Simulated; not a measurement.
Antifluorite Mg2Ge, treated with r²SCAN (plane waves, PAW).

The input as run:

Input:
```yaml
crystal:
  lattice:
    - [0.0, 3.1403590609, 3.1403590609]
    - [3.1403590609, 0.0, 3.1403590609]
    - [3.1403590609, 3.1403590609, 0.0]
  atoms:
    - { symbol: Mg, position: [0.25, 0.25, 0.25] }
    - { symbol: Mg, position: [0.75, 0.75, 0.75] }
    - { symbol: Ge, position: [0.0, 0.0, 0.0] }
basis:
  ecutwfc: 560
  ecutrho_ratio: 4
  xc_grid: 3
kpoints:
  mp_grid: { grid: [10, 10, 10] }
hamiltonian:
  xc: r2scan
  dispersion: none
  pseudopotentials: { kind: paw }
scf:
  occupations: { method: fermi_dirac, width: 0.01 }
  convergence: { dr2_threshold: 0.0000000003 }
output:
  forces: true
  stress: true
  eigenvalues: true
```

**Question.** How many irreducible k-points, plane waves at Γ does the program set up, and what pressure does the run end with?

**Answer.** 47 irreducible k-points, 1837 plane waves at Γ; P = 2.48 GPa, so the cell is compressed and would expand at this level.

The run printed, among other lines:

```
Crystal: 3 atoms, lattice volume = 61.940 Å³
Basis set: ecut = 560 eV, 1837 PW (Γ), exchange–correlation on 108×108×108 points (27 copies of the dense FFT grid, shifted against one another)
Bands: 21, of which v1, the nominal top of the filled ones, is band 17 counted from 1 (16 counted from 0)
Symmetry: 48 space group operations
Space group: Fm-3m (ITA 225), of the structure as read, at distance tolerance 4.0e-5 Å
k-points: 47 of 1000
Functional: x = r2scan, c = r2scan; τ floored in thin density (d = 2e-4 eV/Å³)
SCF iter   1: F=—  HF=-8156.732387 eV  |F-HF|=—  |Δ(HF+E_count)|=         —  Δρ=6.68e-3  dr2=1.08e-2  dr2_τ=5.03e-3
SCF iter   2: F=—  HF=-8156.757312 eV  |F-HF|=—  |Δ(HF+E_count)|=   2.49e-2  Δρ=1.86e-3  dr2=1.01e-3  dr2_τ=6.13e-5
  ...
SCF iter   6: F=—  HF=-8156.757592 eV  |F-HF|=—  |Δ(HF+E_count)|=   2.31e-6  Δρ=6.22e-6  dr2=9.54e-9  dr2_τ=5.37e-10
SCF iter   7: F=-8156.757592 eV  HF=-8156.757592 eV  |F-HF|=1.72e-10  |Δ(HF+E_count)|=   2.68e-8  Δρ=8.48e-7  dr2=2.50e-10  dr2_τ=5.62e-12
SCF 1 converged in 7 iterations: F = -8156.757592 eV  dr2 = 2.50e-10
SCF converged after 7 iterations
Free energy (F): -8156.757592 eV
Internal energy: -8156.757592 eV  (E = F + TS)
E sigma→0 (E₀):  -8156.757592 eV
Fermi energy:    7.438227 eV
--- Forces (eV/Å), atoms counted from 1 ---
  atom   1  Mg    -0.00000000    -0.00000000     0.00000000
  atom   2  Mg    -0.00000000    -0.00000000     0.00000000
  atom   3  Ge    -0.00000000     0.00000000    -0.00000000
--- Stress (GPa, compression-positive) ---
        2.475821       0.000000      -0.000000
        0.000000       2.475821      -0.000000
        0.000000       0.000000       2.475821
  P = ⅓ Tr σ = 2.4758 GPa (24.758 kbar)
```

The cell is one volume of an energy–volume scan, off the minimum.

The PAW data were made under PBE.

Computing time: about 8 core-seconds (a rough figure).

The program is a code for electronic structure.
